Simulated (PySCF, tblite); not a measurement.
C4H8ClF.
SMILES with atom numbers: `[CH3:1][CH2:2][C@@:3]([CH3:4])([F:5])[Cl:6]` (hydrogens: H7, H8, H9 on C1; H10, H11 on C2; H12, H13, H14 on C4)

Computed with GFN2-xTB (tblite), gas phase: nudged elastic band of 9 images (0 to 8), spring 0.2 eV/Å², climbing image at the end, force threshold 0.05 eV/Å. The top image wasn't refined or checked by frequencies; at this threshold it can lie a kcal/mol or more above the true saddle point of the method.

Path: rotation about C2–C3 (chain CH2 carbon, sp3 C–F carbon), followed by the dihedral C1–C2–C3–C4.

Image 0 (start, dihedral -177°):
```
atom  x, y, z in Å
C1      1.930   -0.244   -0.024
C2      0.494   -0.436    0.451
C3     -0.510    0.370   -0.366
C4     -1.939    0.251    0.129
F5     -0.148    1.694   -0.342
Cl6    -0.447   -0.135   -2.092
H7      2.052   -0.619   -1.037
H8      2.192    0.811   -0.011
H9      2.612   -0.780    0.630
H10     0.214   -1.488    0.397
H11     0.405   -0.105    1.489
H12    -1.993    0.599    1.158
H13    -2.266   -0.783    0.079
H14    -2.595    0.865   -0.483
```

Image 8 (end, +0.004 eV, dihedral -59°):
```
atom  x, y, z in Å
C1      1.557    0.050    0.586
C2      0.554   -0.856   -0.122
C3     -0.605   -0.079   -0.737
C4     -1.435    0.738    0.233
F5     -0.118    0.753   -1.713
Cl6    -1.685   -1.253   -1.580
H7      1.876    0.849   -0.079
H8      1.127    0.487    1.483
H9      2.430   -0.528    0.873
H10     1.058   -1.392   -0.929
H11     0.146   -1.591    0.573
H12    -0.818    1.521    0.667
H13    -1.823    0.098    1.019
H14    -2.264    1.202   -0.295
```

Task: What do the inner images look like?

Result: 
Image 1: +0.028 eV, dihedral -162°
```
atom  x, y, z in Å
C1      1.931   -0.175    0.038
C2      0.486   -0.517    0.380
C3     -0.521    0.301   -0.424
C4     -1.917    0.316    0.170
F5     -0.088    1.598   -0.530
Cl6    -0.603   -0.333   -2.108
H7      2.155   -0.420   -0.997
H8      2.115    0.886    0.188
H9      2.603   -0.736    0.682
H10     0.295   -1.575    0.191
H11     0.309   -0.323    1.440
H12    -1.875    0.735    1.172
H13    -2.316   -0.693    0.214
H14    -2.573    0.935   -0.438
```

Image 2: +0.080 eV, dihedral -147°
```
atom  x, y, z in Å
C1      1.918   -0.115    0.108
C2      0.484   -0.592    0.307
C3     -0.535    0.236   -0.485
C4     -1.880    0.376    0.203
F5     -0.046    1.494   -0.719
Cl6    -0.780   -0.498   -2.113
H7      2.226   -0.227   -0.928
H8      2.012    0.932    0.382
H9      2.587   -0.698    0.737
H10     0.394   -1.635    0.004
H11     0.228   -0.529    1.367
H12    -1.737    0.857    1.168
H13    -2.332   -0.600    0.345
H14    -2.541    0.996   -0.398
```

Image 3: +0.123 eV, dihedral -132°
```
atom  x, y, z in Å
C1      1.888   -0.060    0.183
C2      0.487   -0.660    0.232
C3     -0.548    0.173   -0.542
C4     -1.827    0.437    0.231
F5     -0.015    1.382   -0.906
Cl6    -0.966   -0.648   -2.093
H7      2.266   -0.041   -0.836
H8      1.884    0.958    0.564
H9      2.560   -0.657    0.794
H10     0.510   -1.670   -0.178
H11     0.163   -0.734    1.272
H12    -1.586    0.965    1.151
H13    -2.319   -0.502    0.467
H14    -2.498    1.056   -0.360
```

Image 4 (top): +0.134 eV, dihedral -117°
```
atom  x, y, z in Å
C1      1.841   -0.012    0.259
C2      0.494   -0.720    0.155
C3     -0.560    0.114   -0.594
C4     -1.761    0.495    0.253
F5      0.000    1.262   -1.087
Cl6    -1.146   -0.787   -2.044
H7      2.275    0.135   -0.726
H8      1.735    0.961    0.733
H9      2.522   -0.617    0.852
H10     0.633   -1.674   -0.354
H11     0.117   -0.933    1.156
H12    -1.427    1.062    1.119
H13    -2.280   -0.400    0.582
H14    -2.444    1.113   -0.326
```

Image 5: +0.109 eV, dihedral -102°
```
atom  x, y, z in Å
C1      1.779    0.028    0.338
C2      0.506   -0.770    0.075
C3     -0.572    0.058   -0.640
C4     -1.682    0.553    0.269
F5     -0.004    1.137   -1.264
Cl6    -1.315   -0.920   -1.963
H7      2.252    0.307   -0.599
H8      1.568    0.935    0.897
H9      2.475   -0.582    0.908
H10     0.758   -1.643   -0.527
H11     0.090   -1.128    1.018
H12    -1.259    1.156    1.068
H13    -2.213   -0.293    0.695
H14    -2.382    1.163   -0.298
```

Image 6: +0.063 eV, dihedral -88°
```
atom  x, y, z in Å
C1      1.706    0.054    0.416
C2      0.520   -0.809   -0.002
C3     -0.584    0.007   -0.679
C4     -1.597    0.609    0.276
F5     -0.029    1.010   -1.429
Cl6    -1.463   -1.045   -1.855
H7      2.196    0.472   -0.459
H8      1.396    0.875    1.058
H9      2.425   -0.557    0.955
H10     0.873   -1.581   -0.688
H11     0.088   -1.306    0.867
H12    -1.093    1.251    0.993
H13    -2.120   -0.184    0.804
H14    -2.321    1.203   -0.278
```

Image 7: +0.025 eV, dihedral -73°
```
atom  x, y, z in Å
C1      1.627    0.066    0.496
C2      0.539   -0.836   -0.077
C3     -0.597   -0.040   -0.713
C4     -1.510    0.666    0.271
F5     -0.078    0.881   -1.585
Cl6    -1.593   -1.161   -1.718
H7      2.108    0.630   -0.299
H8      1.225    0.769    1.220
H9      2.379   -0.543    0.991
H10     0.981   -1.484   -0.836
H11     0.114   -1.467    0.702
H12    -0.933    1.354    0.882
H13    -1.996   -0.065    0.911
H14    -2.267    1.231   -0.267
```

The largest changes of bonds and angles from start to top: C2–C3 1.525 → 1.539 Å, C3–Cl6 1.800 → 1.805 Å, C3–F5 1.372 → 1.370 Å, C1–C2–H10 110.4 → 109.0°, C2–C3–F5 109.1 → 110.4°, C3–C2–H11 107.2 → 108.4°. GFN2-xTB torsional profiles can miss by a kcal/mol or more and can put conformers in the wrong order.

Task: What do single points at PBE0/pcSseg-1 (PySCF, no dispersion term) give on some images?

Result: 
| image | GFN2-xTB E (eV) | DFT E (eV) | HOMO (eV) | LUMO (eV) | dipole (D) |
| --- | --- | --- | --- | --- | --- |
| 0 | 0.000 | 0.000 | -8.62 | 0.84 | 2.42 |
| 2 | 0.080 | 0.100 | -8.58 | 0.74 | 2.46 |
| 4 | 0.134 | 0.198 | -8.54 | 0.65 | 2.49 |
| 6 | 0.063 | 0.092 | -8.55 | 0.68 | 2.52 |
| 8 | 0.004 | 0.022 | -8.56 | 0.72 | 2.58 |

Energies count from image 0 at each level. At the GFN2-xTB top the DFT energy is 4.6 kcal/mol against 3.1; the geometries weren't optimised at the DFT level.

The cost below is that of the whole band run. Hardware: one thread of an Arm Neoverse V2 (shared host). Cost: 1.7 s, 0.18 GiB resident at most.
